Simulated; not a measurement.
Input (RI-MP2/def2-TZVPPD):
A basis named .json is the Basis Set Exchange file of that set.

Input:
```yaml
crystal:
  periodic: [false, false, false]
  atoms:
    - {symbol: C, position_ang: [0.68557570, 0.01996936, -0.04302839]}
    - {symbol: O, position_ang: [-0.67114813, -0.11794294, 0.00291587]}
    - {symbol: H, position_ang: [-1.09096757, 0.74480543, -0.08162056]}
    - {symbol: H, position_ang: [1.12524882, 0.98016746, 0.19378078]}
    - {symbol: H, position_ang: [1.22144963, -0.90124554, 0.12268310]}
basis:
  gaussian:
    orbitals: def2-TZVPPD.json
    fitting: {mean_field: def2-universal-jkfit, correlation: def2-TZVPPD-RIFIT.json}
magnetization: {spin_polarized: true, initial_magnetization: 1}
correlation: {method: mp2, electrons: outside_noble_gas}
```

Output:

```
Functional definition: HF
integrals: 0.04 GiB planned
206 factors; integrals over basis functions are off by at most 9.5e-1 eV
301 factors; integrals over basis functions are off by at most 6.5e-1 eV
mean field: 0.19 GiB planned
mean field evaluation 1: about -3113.3063 eV, gradient 1.9e1 eV
mean field evaluation 2: about -3114.4809 eV, gradient 9.7e0 eV
mean field evaluation 4: about -3114.8513 eV, gradient 8.0e-1 eV
mean field evaluation 8: about -3114.8658 eV, gradient 2.6e-6 eV
mean field -3114.86577361 eV, -114.4692058483 hartree, gradient 2.6e-6 eV, S^2 0.762320; 0 other end points of the search recorded, 0 dependent functions left out
2 core orbitals not correlated
reference -3114.86577361 eV, -114.4692058483 hartree; 7, 6 occupied and 119, 120 virtual orbitals, 301 factors
second order -10.71545880 eV of doubles, -0.00000000 eV of singles
Total energy: -3125.58123241 eV, -114.8629916959 hartree
```

It need not be the lowest isomer of its formula.
